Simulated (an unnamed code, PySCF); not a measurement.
Species: C$_{2}$H$_{7}$BO, charge 0, multiplicity 1. 
Structure (B3LYP-D3(BJ)/def2-TZVP (unnamed code) minimum search):
SMILES: CB(C)O
```xyz
11

C      1.1177    -1.0752     0.0003
B      0.0332     0.0619    -0.0227
C     -1.4653    -0.2033     0.3947
O      0.4457     1.3010    -0.4268
H      0.7429    -2.0038    -0.4391
H      2.0414    -0.7926    -0.5061
H      1.3686    -1.3185     1.0395
H     -1.5281    -0.7936     1.3129
H     -2.0640     0.7017     0.5318
H     -1.9560    -0.8047    -0.3791
H     -0.2512     1.9653    -0.4027
```
Charge 0, spin multiplicity 1.


Wanted: enthalpy of formation at 298 K (from the atomisation energy, B3LYP-D3(BJ)/def2-TZVP harmonic zero-point and thermal terms from PySCF, and the atoms' enthalpies of formation in the G2/97 table, which holds older values for B and Si; no spin-orbit terms, and no core term in the frozen-core levels), in eV. Cores are frozen in the correlated levels unless marked. Open shells are spin-unrestricted. No spin-orbit coupling. Non-relativistic. The coupled-cluster limit lacks core correlation, which all-electron functionals hold. Basis-set limits of correlation are two-point, X^-3; Hartree-Fock from the larger set.

```
level                                    program  enthalpy of formation at 298 K (eV)
--------------------------------  --------------  -----------------------------------
HF/6-31G*                                unnamed                                 6.69
HF/aug-cc-pVQZ                           unnamed                                 6.46
revPBE-D3(BJ)/def2-TZVPD         unnamed + dftd3                                -3.80
B97M-V/def2-TZVPD                        unnamed                                -4.33
PBE0/def2-TZVP                           unnamed                                -4.21
MP2/cc-pVDZ                              unnamed                                -1.68
MP2/CBS(aug-cc-pVTZ,aug-cc-pVQZ)         unnamed                                -4.83
```

Predict the CCSD(T)/CBS(aug-cc-pVTZ,aug-cc-pVQZ) result (unnamed code).

-4.17 eV, so MP2/CBS(aug-cc-pVTZ,aug-cc-pVQZ) differs from it by -0.66 eV.
